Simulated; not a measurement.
Program: an electronic-structure code.

Input:

```yaml
crystal:
  periodic: [false, false, false]
  atoms:
    - { symbol: O, position_ang: [0.329657, 0.113408, -1.68446] }
    - { symbol: H, position_ang: [0.433796, 0.253907, -2.651173] }
    - { symbol: H, position_ang: [-0.005719, -0.79806, -1.524058] }
    - { symbol: F, position_ang: [0.857733, -0.002028, 2.098298] }
    - { symbol: C, position_ang: [-0.121123, 0.145376, 1.117715] }
    - { symbol: F, position_ang: [-0.475907, -1.148396, 0.675369] }
    - { symbol: F, position_ang: [-1.249974, 0.708033, 1.710366] }
    - { symbol: H, position_ang: [0.479657, 0.213408, -1.68446] }
basis:
  gaussian: { orbitals: "6-31G" }
hamiltonian:
  xc: pbe
  dispersion: d4
md:
  timestep: 0.5
  n_steps: 25
  ensemble: nve
  temperature: 1000.0
  initial_velocities: maxwell_boltzmann
  seed: 676314
```

Launched with:

```bash
$ dft run input.yaml --threads 1 --pin off --max-ram 2048MiB --backend cpu --events-out ev --progress --plain --runs-dir out
```

Problem. What happens when this is run, and what is wrong with the input?

Solution. The last atom was typed 0.18 Å from the first. The program accepted the input, but its numbers aren't properties of this system. The run went to its last step.

```
md step     0: t =     0.00 fs  T =  1000.0 K  F+E_penalty+E_count = -10976.60622134 eV  E_kin = 0.775560 eV  conserved = -10975.83066134 eV  (92 SCF iters)
[... lines left out ...]
Total energy: -11250.57828943 eV, -413.4511262207 hartree
Atom 0 at    -3.706314    -2.426558    -1.696995 Å, force     1.131208     0.614340     0.125875 eV/Å
Atom 1 at    -1.429989    -0.904102    -1.520561 Å, force    -0.965343    -0.718053    -0.103359 eV/Å
Atom 2 at    -0.231132    -3.915887    -0.682502 Å, force    -0.190319     0.225526    -0.024651 eV/Å
Atom 3 at     0.857547     0.039479     1.998258 Å, force     0.084424    -0.154811    -0.262904 eV/Å
Atom 4 at    -0.223084     0.037312     1.140147 Å, force     0.822282     1.750359     0.947418 eV/Å
Atom 5 at    -0.469473    -1.181146     0.646330 Å, force    -0.648674    -1.043702    -0.175817 eV/Å
Atom 6 at    -1.233423     0.760045     1.743934 Å, force    -0.233580    -0.673664    -0.506566 eV/Å
Atom 7 at    67.413103    44.945942    -1.924815 Å, force     0.000000     0.000005     0.000003 eV/Å
Dipole moment:     1.164091     0.731249     0.395608 e Å
```

Cost: the PBE-D4/6-31G dynamics run behind this (8 atoms in its input) took 46 s of wall time on one thread of Arm Neoverse V2, with a peak memory of 0.095 GiB. The host was shared with other jobs. The program was a development build.
